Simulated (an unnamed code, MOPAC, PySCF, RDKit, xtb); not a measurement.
Complex: HCl (SMILES Cl) (first 2 atoms) with H2S (SMILES S); geometry from B3LYP-D3(BJ)/def2-TZVP, rigid monomers moved along the line of their centres of mass till H2···S3 is 2.75 Å.
(charge 0, multiplicity 1):
```xyz
5

Cl     0.55359     0.18616    -0.62661
H      0.47257     0.34889     0.66054
S      0.25258     0.44740     3.39570
H     -0.87858    -0.27690     3.37287
H      1.02260    -0.64402     3.53905
```

```csv
level,interaction energy (kJ/mol),"minus MP2/CBS(aug-cc-pV(T+d)Z, aug-cc-pV(Q+d)Z) + ΔCCSD(T)/aug-cc-pV(T+d)Z",cost
UFF,1.1,14.2,-
GFN-FF,-14.8,-1.7,-
PM3,-10.8,2.3,-
PM6,-6.7,6.4,-
PM7,-7.1,6.0,-
GFN1-xTB,-14.7,-1.6,-
GFN2-xTB,-9.6,3.5,-
HF/STO-3G (no counterpoise),-10.3,2.7,-
HF/3-21G (no counterpoise),-13.0,0.1,-
HF/6-31G*,-7.5,5.6,-
HF/6-31G* (no counterpoise),-8.7,4.4,-
HF/aug-cc-pV(D+d)Z,-7.2,5.9,-
HF/aug-cc-pV(T+d)Z,-6.7,6.3,-
PBE/def2-TZVPPD,-14.1,-1.0,×1
PBE-D3(BJ)/def2-TZVPPD,-16.8,-3.7,×1
BP86/6-31G* (no counterpoise),-13.8,-0.7,-
r2SCAN-D3(BJ)/def2-TZVPPD,-14.6,-1.5,×2
r2SCAN-D4/def2-TZVPPD,-14.4,-1.3,×2
B3LYP/3-21G (no counterpoise),-18.7,-5.6,-
B3LYP/6-31G* (no counterpoise),-13.4,-0.3,-
B3LYP/6-311+G** (no counterpoise),-12.7,0.3,-
B3LYP/def2-TZVPPD,-10.7,2.4,×1
B3LYP-D3(BJ)/def2-TZVPPD,-15.1,-2.0,×1
B3LYP-D4/def2-TZVPPD,-14.4,-1.4,×1
PBE0/def2-TZVPPD,-13.0,0.1,×2
PBE0-D3(BJ)/def2-TZVPPD,-15.6,-2.5,×2
PBE0-D4/def2-TZVPPD,-15.3,-2.2,×2
M06-2X/6-31G* (no counterpoise),-14.6,-1.5,-
wB97X-V/def2-TZVPPD,-13.2,-0.1,×3
MP2/6-31G*,-10.3,2.7,-
MP2/6-31G* (no counterpoise),-12.9,0.2,-
MP2/aug-cc-pV(D+d)Z,-12.8,0.3,-
MP2/aug-cc-pV(T+d)Z,-13.6,-0.5,-
"MP2/CBS(aug-cc-pV(T+d)Z, aug-cc-pV(Q+d)Z)",-14.3,-1.3,-
SCS-MP2/aug-cc-pV(D+d)Z,-10.9,2.2,-
CCSD/aug-cc-pV(D+d)Z,-10.6,2.5,-
CCSD/aug-cc-pV(T+d)Z,-11.2,1.9,-
CCSD(T)/aug-cc-pV(D+d)Z,-11.4,1.7,×3
CCSD(T)/aug-cc-pV(T+d)Z,-12.4,0.7,×20
"MP2/CBS(aug-cc-pV(T+d)Z, aug-cc-pV(Q+d)Z) + ΔCCSD(T)/aug-cc-pV(T+d)Z",-13.1,0.0,×20
```

 The comparison column counts from a level with limits of its own.

The rows run from -18.7 (B3LYP/3-21G (no counterpoise)) to 1.1 kJ/mol (UFF). In aug-cc-pV(T+d)Z the value moves HF -6.7, MP2 -13.6, CCSD -11.2, CCSD(T) -12.4, a shift of -5.6 from HF to CCSD(T). The dispersion term adds -2.6 in PBE-D3(BJ), -4.4 in B3LYP-D3(BJ), -3.8 in B3LYP-D4. The 4 functionals in def2-TZVPPD without D3 or D4 span 3.5, from PBE to B3LYP.

Monomers are frozen at their geometry in the pair; levels with a basis set take the counterpoise correction. Rows marked so take none. RDKit's UFF carries no charges.

Cores are frozen in the correlated methods. CBS(a, b) extrapolates the correlation energy as X⁻³ and adds the Hartree–Fock energy of set b. Rows in 3-21G, 6-311+G**, 6-31G*, STO-3G carry no dispersion term and start afresh at each structure (6-31G* with six Cartesian d functions). MP2/6-31G* freezes PySCF's default core. The state that PM3, PM6, PM7 reach isn't checked; PM7 holds dispersion and hydrogen-bond terms.

Run with the unnamed code (Gaussian basis) for Hartree–Fock, density functionals and correlated methods; MOPAC for PM3, PM6, PM7 (differences of heats of formation); PySCF for 3-21G rows, 6-311+G** rows, 6-31G* rows, STO-3G rows, the dispersion terms; RDKit for the force fields; xtb for the GFN methods. Values without a source in brackets are computed.

Costs are rough ratios of core time to PBE/def2-TZVPPD (about 4 s over the structures, on one shared machine); a dash marks a level with no comparable run of its own.

The unnamed code is an electronic-structure program.
